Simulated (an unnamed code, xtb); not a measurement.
## Two isomers of C3H8N2

We compare a, `CC(C)=NN`, a singlet, with b, `C=NCCN`, a singlet. Both are isolated molecules in the gas phase, relaxed with r2SCAN-D4/def2-SVP; the shapes shown needn't be the lowest conformers.

a (Å):

```
atom    x (Å)    y (Å)    z (Å)
   C  -2.0695  -2.7251  -0.1404
   C  -0.9218  -1.8120  -0.4466
   C  -0.3306  -1.8203  -1.8316
   N  -0.4984  -1.0368   0.4914
   N   0.5065  -0.1622   0.1990
   H  -2.3838  -2.5930   0.9036
   H  -2.9308  -2.5199  -0.8014
   H  -1.7954  -3.7832  -0.3003
   H  -0.3407  -0.8039  -2.2655
   H  -0.8793  -2.4930  -2.5049
   H   0.7262  -2.1507  -1.8247
   H   1.1921  -0.4750  -0.4946
   H   0.9637   0.1440   1.0523
```

b (Å):

```json
{"atom": "C", "x (Å)": "-2.7606", "y (Å)": "-2.4685", "z (Å)": "-0.4287"}
{"atom": "C", "x (Å)": "-0.5043", "y (Å)": "-2.2936", "z (Å)": "-1.0045"}
{"atom": "C", "x (Å)": "0.2817", "y (Å)": "-0.9742", "z (Å)": "-1.0907"}
{"atom": "N", "x (Å)": "-1.5893", "y (Å)": "-2.1568", "z (Å)": "-0.0607"}
{"atom": "N", "x (Å)": "0.8375", "y (Å)": "-0.4993", "z (Å)": "0.1614"}
{"atom": "H", "x (Å)": "-3.6010", "y (Å)": "-2.3512", "z (Å)": "0.2729"}
{"atom": "H", "x (Å)": "-2.9989", "y (Å)": "-2.8651", "z (Å)": "-1.4400"}
{"atom": "H", "x (Å)": "0.1771", "y (Å)": "-3.0762", "z (Å)": "-0.6183"}
{"atom": "H", "x (Å)": "-0.8473", "y (Å)": "-2.6146", "z (Å)": "-2.0141"}
{"atom": "H", "x (Å)": "-0.3920", "y (Å)": "-0.1977", "z (Å)": "-1.4971"}
{"atom": "H", "x (Å)": "1.0928", "y (Å)": "-1.0968", "z (Å)": "-1.8295"}
{"atom": "H", "x (Å)": "0.0891", "y (Å)": "-0.4928", "z (Å)": "0.8570"}
{"atom": "H", "x (Å)": "1.5190", "y (Å)": "-1.1761", "z (Å)": "0.5089"}
```

Estimate which is lower in electronic energy at CCSD(T)/def2-SVP + ΔMP2/def2-TZVPP, and by roughly how much.

The CCSD(T)/def2-SVP + ΔMP2/def2-TZVPP calculation puts structure b lower, by 2.4 kcal/mol.

Level by level:

| level | geometry | E(b) − E(a) (kcal/mol) | departure from the last row (kcal/mol) | job, with rough time for the two |
| --- | --- | --- | --- | --- |
| GFN2-xTB | GFN2-xTB | +4.4 | +6.8 | optimisation |
| HF/STO-3G | GFN2-xTB | +2.1 | +4.4 | single point, 0.32 s |
| r2SCAN-D4/def2-SVP//GFN2-xTB | GFN2-xTB | +2.3 | +4.7 | single point, 4.2 s |
| r2SCAN-D4/def2-SVP | r2SCAN-D4/def2-SVP | +2.6 | +5.0 | optimisation, 63 s |
| HF/def2-SVP | r2SCAN-D4/def2-SVP | −5.6 | −3.2 | part of the CCSD(T) run |
| MP2/def2-SVP | r2SCAN-D4/def2-SVP | −1.2 | +1.2 | part of the CCSD(T) run |
| CCSD(T)/def2-SVP | r2SCAN-D4/def2-SVP | −2.0 | +0.4 | single point |
| CCSD(T)/def2-SVP + ΔMP2/def2-TZVPP | r2SCAN-D4/def2-SVP | −2.4 |  | single point, 41 s |

As drawn, b has 2 C–N in place of 1 C–C, 1 N–N.

GFN2-xTB, HF/STO-3G, r2SCAN-D4/def2-SVP//GFN2-xTB, r2SCAN-D4/def2-SVP put the two in the other order. The largest departure from CCSD(T)/def2-SVP + ΔMP2/def2-TZVPP is that of GFN2-xTB, 6.8 kcal/mol. The last row adds to CCSD(T) the change of the MP2 difference between the two basis sets, here −0.4 kcal/mol.

With harmonic frequencies from r2SCAN-D4/def2-SVP (ideal gas, rigid rotor, one conformer each, 298.15 K, 1 atm): on the last row, ΔE + ΔZPE = −1.5, ΔH = −1.7, ΔG = −1.6 kcal/mol.

The correlated steps freeze 5 core orbitals. Codes used: unnamed code, xtb 6.7.1; the last row on 2 threads of Arm Neoverse V1 on a shared host.
